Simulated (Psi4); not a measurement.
**H2O3 (trioxidane): PBE0/cc-pVTZ**

What is the energy change on altering one bond length of H2O3 (trioxidane) at PBE0/cc-pVTZ? Input form: a Python script.

The calculation is run with Psi4 1.11.

## Step 1: The molecule

The species is H2O3 (5 atoms), meant as a singlet with charge 0. As SMILES, `OOO`. The coordinates come from a PBE0-D4/def2-TZVP relaxation. This is one conformer, not always the lowest.

Bond lengths: O1–O2 1.402 Å, O2–O3 1.402 Å, O1–H4 0.969 Å, O3–H5 0.969 Å. Angles: O1–O2–O3 107.8°, O2–O1–H4 102.4°, O2–O3–H5 102.4°.

## Step 2: The energy at PBE0/cc-pVTZ

job.py reads:

```python
import psi4

psi4.set_memory('2200 MB')
psi4.set_num_threads(1)
psi4.core.set_output_file('h2o3.out', False)

molecule = psi4.geometry("""
0 1
O     -0.181130     1.089000    -0.266140
O      0.631550    -0.044720    -0.410060
O      0.061330    -1.080520     0.343910
H     -0.888310     0.920970    -0.906370
H      0.376540    -0.884730     1.238650
units angstrom
symmetry c1
no_reorient
no_com
""")

psi4.set_options(dict(puream=True, e_convergence=1e-09, d_convergence=1e-08, scf_type='pk', dft_radial_points=99, dft_spherical_points=590))

result = psi4.energy('pbe0/cc-pVTZ')
print(f'pbe0/cc-pVTZ energy: {result:.10f} Eh')
for k, v in sorted(psi4.core.scalar_variables().items()):
    print(f'{k:45s} {v:18.10f}')
```

Command:

```console
$ python job.py
```

h2o3.out, shortened:

```text
[...]
  Running in c1 symmetry.
[...]
  Nuclear repulsion =   80.017886790618761
[...]
  Multiplicity = 1
[...]
  Nalpha       = 13
  Nbeta        = 13
[...]
    Number of basis functions: 118
[...]
   @RKS iter   1:  -226.43801262753163   -4.45063e-01   4.87062e-03 DIIS/ADIIS
[...]
   @RKS iter  11:  -226.54560250931809   -6.87805e-12   2.69776e-09 DIIS
[...]
    Orbital Energies [Eh]
    ---------------------
    Doubly Occupied:
       1A    -19.333740     2A    -19.277695     3A    -19.277690
       4A     -1.232288     5A     -1.066782     6A     -0.864331
       7A     -0.610619     8A     -0.517573     9A     -0.510827
      10A     -0.466398    11A     -0.345274    12A     -0.336848
      13A     -0.310406
[...]
  @RKS Final Energy:  -226.54560250931809
   => Energetics <=
    Nuclear Repulsion Energy =             80.0178867906187605
    One-Electron Energy =                -470.6780569911948646
    Two-Electron Energy =                 183.9563763912916272
    DFT Exchange-Correlation Energy =     -19.8418087000336243
    Empirical Dispersion Energy =           0.0000000000000000
    VV10 Nonlocal Energy =                  0.0000000000000000
    Total Energy =                       -226.5456025093180870
[...]
 Multipole Moments:
 ------------------------------------------------------------------------------------
     Multipole            Electronic (a.u.)      Nuclear  (a.u.)        Total (a.u.)
 ------------------------------------------------------------------------------------
 L = 1.  Multiply by 2.5417464519 to convert [e a0] to [Debye]
 Dipole X            :         -7.1035612            6.7694336           -0.3341276
 Dipole Y            :          0.5030517           -0.4793857            0.0236660
 Dipole Z            :          4.6125221           -4.3955786            0.2169435
 Magnitude           :                                                    0.3990812
[...]
```

Standard output:

```text
pbe0/cc-pVTZ energy: -226.5456025093 Eh
CURRENT ENERGY                                   -226.5456025093
CURRENT REFERENCE ENERGY                         -226.5456025093
DD SOLVATION ENERGY                                 0.0000000000
DFT FUNCTIONAL TOTAL ENERGY                      -226.5456025093
DFT TOTAL ENERGY                                 -226.5456025093
DFT VV10 ENERGY                                     0.0000000000
DFT XC ENERGY                                     -19.8418087000
GRID ELECTRONS ALPHA                               13.0000000569
GRID ELECTRONS BETA                                13.0000000569
GRID ELECTRONS TOTAL                               26.0000001137
NUCLEAR REPULSION ENERGY                           80.0178867906
ONE-ELECTRON ENERGY                              -470.6780569912
PCM POLARIZATION ENERGY                             0.0000000000
PE ENERGY                                           0.0000000000
SCF ITERATION ENERGY                             -226.5456025093
SCF ITERATIONS                                     11.0000000000
SCF TOTAL ENERGY                                 -226.5456025093
TWO-ELECTRON ENERGY                               183.9563763913
XC GRID RADIAL POINTS                              99.0000000000
XC GRID SPHERICAL POINTS                          590.0000000000
XC GRID TOTAL POINTS                           281754.0000000000
```

Run time: 13 s. Hardware: 1 thread of AMD EPYC 9B45 (Zen 5), shared host; peak memory 0.7 GiB.

## Step 3: The distorted shape: energy and forces at PBE0/cc-pVTZ

h2o3.py reads:

```python
import psi4

psi4.set_memory('2200 MB')
psi4.set_num_threads(1)
psi4.core.set_output_file('run.log', False)

m = psi4.geometry("""
0 1
O     -0.18062758     2.35156196    -0.71668241
O      1.35511505     0.20914166    -0.98865180
O      0.11589690    -2.04188687     0.64989571
H     -1.51700410     2.03403128    -1.92654177
H      0.71155747    -1.67189739     2.34070926
units bohr
symmetry c1
no_reorient
no_com
""")

options = {'basis': 'cc-pVTZ', 'puream': True, 'e_convergence': 1e-09, 'd_convergence': 1e-08, 'scf_type': 'pk', 'dft_radial_points': 99, 'dft_spherical_points': 590}
psi4.set_options(options)

E, wfn = psi4.gradient("pbe0", return_wfn=True)
print('gradient / Eh bohr^-1')
print(E.np.round(6))
print(f'energy = {wfn.energy():.10f} Eh')
```

Command:

```console
$ python h2o3.py
```

run.log, shortened:

```text
[...]
  Running in c1 symmetry.
[...]
  Nuclear repulsion =   75.398031125481339
[...]
  Multiplicity = 1
[...]
  Nalpha       = 13
  Nbeta        = 13
[...]
    Number of basis functions: 118
[...]
   @RKS iter   1:  -226.40598136006170   -6.51154e-01   5.16159e-03 ADIIS/DIIS
[...]
   @RKS iter  11:  -226.53046717411993   -1.07150e-11   5.21002e-09 DIIS
[...]
    Orbital Energies [Eh]
    ---------------------
    Doubly Occupied:
       1A    -19.343028     2A    -19.297753     3A    -19.267288
       4A     -1.195926     5A     -1.038138     6A     -0.884424
       7A     -0.585323     8A     -0.505998     9A     -0.493757
      10A     -0.458913    11A     -0.345811    12A     -0.337339
      13A     -0.324819
[...]
  @RKS Final Energy:  -226.53046717411993
   => Energetics <=
    Nuclear Repulsion Energy =             75.3980311254813387
    One-Electron Energy =                -461.5977999390517539
    Two-Electron Energy =                 179.4414628385425203
    DFT Exchange-Correlation Energy =     -19.7721611990920429
    Empirical Dispersion Energy =           0.0000000000000000
    VV10 Nonlocal Energy =                  0.0000000000000000
    Total Energy =                       -226.5304671741199343
[...]
 Multipole Moments:
 ------------------------------------------------------------------------------------
     Multipole            Electronic (a.u.)      Nuclear  (a.u.)        Total (a.u.)
 ------------------------------------------------------------------------------------
 L = 1.  Multiply by 2.5417464519 to convert [e a0] to [Debye]
 Dipole X            :         -9.8828169            9.5176283           -0.3651886
 Dipole Y            :         -4.3132313            4.5126679            0.1994366
 Dipole Z            :          8.1786974           -8.0293405            0.1493568
 Magnitude           :                                                    0.4420917
[...]
  -Total Gradient:
     Atom            X                  Y                   Z
    ------   -----------------  -----------------  -----------------
       1       -0.012111431977     0.020433666831     0.001398544663
       2        0.034678128760     0.023927695392    -0.038501801265
       3       -0.017128688259    -0.037798068201     0.032630963770
       4       -0.001307626981     0.000761486573    -0.000707109375
       5       -0.004131571819    -0.007325699369     0.005179179320
[...]
```

The script printed:

```text
gradient / Eh bohr^-1
[[-0.012111  0.020434  0.001399]
 [ 0.034678  0.023928 -0.038502]
 [-0.017129 -0.037798  0.032631]
 [-0.001308  0.000761 -0.000707]
 [-0.004132 -0.007326  0.005179]]
energy = -226.5304671741 Eh
```

Run time: 19 s. Hardware: 1 thread of AMD EPYC 9B45 (Zen 5), shared host; peak memory 0.7 GiB.

## Step 4: Outcome

At PBE0/cc-pVTZ:

| quantity | value |
| --- | --- |
| first shape: total energy | -226.54560 Eh |
| first shape: dipole moment | 1.01 D |
| first shape: HOMO energy | -8.45 eV |
| first shape: LUMO energy | 0.69 eV |
| first shape: HOMO–LUMO gap | 9.14 eV |
| distorted shape: total energy | -226.53047 Eh |
| distorted shape: dipole moment | 1.12 D |
| distorted shape: HOMO energy | -8.84 eV |
| distorted shape: LUMO energy | -1.83 eV |
| distorted shape: HOMO–LUMO gap | 7.01 eV |
| distorted shape: largest force on an atom | 2.935 eV/Å |
| energy change with the O2–O3 bond stretched from 1.402 to 1.613 Å | 0.412 eV |

In words: With the O2–O3 bond stretched from 1.402 to 1.613 Å the energy rises by 0.41 eV (9.5 kcal/mol).
